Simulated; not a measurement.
# NaPH₂ (triplet): inputs that go wrong at scale of all distances = 0.885

2 inputs are run for NaPH₂ (triplet) as typed; the log has to tell whether the result can be used and what must change.

The runs use an electronic-structure code, Gaussian basis; the settings change from run to run.

40 further runs of the same task are left out: 19 for a known fault of the program, 14 that didn't finish, 7 set aside as unsound or not needed.

## (1) The system

The geometry derives from a PBE0/def2-TZVP stationary point (not a proven minimum). All distances are scaled together.

4 atoms, charge 0, spin multiplicity 3.

Atoms are counted from 1 here; the program's logs count them from 0.

Bond lengths: P1–Na2 3.266 Å, P1–H3 1.264 Å, P1–H4 1.259 Å. Angles: Na2–P1–H3 168.4°, Na2–P1–H4 99.4°, H3–P1–H4 92.2°.

## (2) Input 1

Contents of in.yaml:

```yaml
crystal:
  periodic: [false, false, false]
  atoms:
    - {symbol: P, position_ang: [0.000000, 0.038132, 1.314702]}
    - {symbol: Na, position_ang: [0.000000, -0.012387, -1.950530]}
    - {symbol: H, position_ang: [0.000000, 0.310979, 2.548481]}
    - {symbol: H, position_ang: [0.000000, -1.200239, 1.540028]}
basis:
  gaussian: {orbitals: def2-SVP}
magnetization: {spin_polarized: false, initial_magnetization: 2}
correlation: {method: sc_nevpt2, electrons: outside_noble_gas}
accuracy: high
```

Command:

```
> dft run in.yaml --threads 1 --pin off --events-out ev --progress --plain --max-ram 2393MiB
```

What it wrote:

```text
Error: this correlation method needs an active space: name one as the reference
```

Wall time 0.03 s (1 thread of AMD EPYC 9B45, shared host).

**Diagnosis.** The run was refused. This method needs an active space and has none. Cure: add an active_space block.

## (3) Input 2

Contents of in.yaml:

```yaml
crystal:
  periodic: [false, false, false]
  atoms:
    - {symbol: P, position_ang: [0.000000, 0.038132, 1.314702]}
    - {symbol: Na, position_ang: [0.000000, -0.012387, -1.950530]}
    - {symbol: H, position_ang: [0.000000, 0.310979, 2.548481]}
    - {symbol: H, position_ang: [0.000000, -1.200239, 1.540028]}
basis:
  gaussian: {orbitals: 6-31G}
magnetization: {spin_polarized: false, initial_magnetization: 2}
hamiltonian: {xc: pbe0}
correlation: {active_space: {window: {electrons: 4, orbitals: 4}}}
scf: {lower_state_search: off}
```

Same command.

What it wrote:

```text
Error: invalid value for `correlation.active_space`: it starts from restricted Hartree–Fock orbitals; set hamiltonian.xc: hf without magnetization.spin_polarized
```

It took 0.03 s on 1 thread of AMD EPYC 9B45, shared host.

Diagnosis: The run was refused. An active space is asked on a functional's orbitals. To mend it, start from Hartree-Fock.

## (4) How the runs ended

| input | level | ended | cause | time |
| --- | --- | --- | --- | --- |
| 1 | 'sc_nevpt2'/def2-SVP | refused | this method needs an active space and has none | 0.03 s |
| 2 | CASSCF(4,4)/6-31G | refused | an active space is asked on a functional's orbitals | 0.03 s |

2 refused.
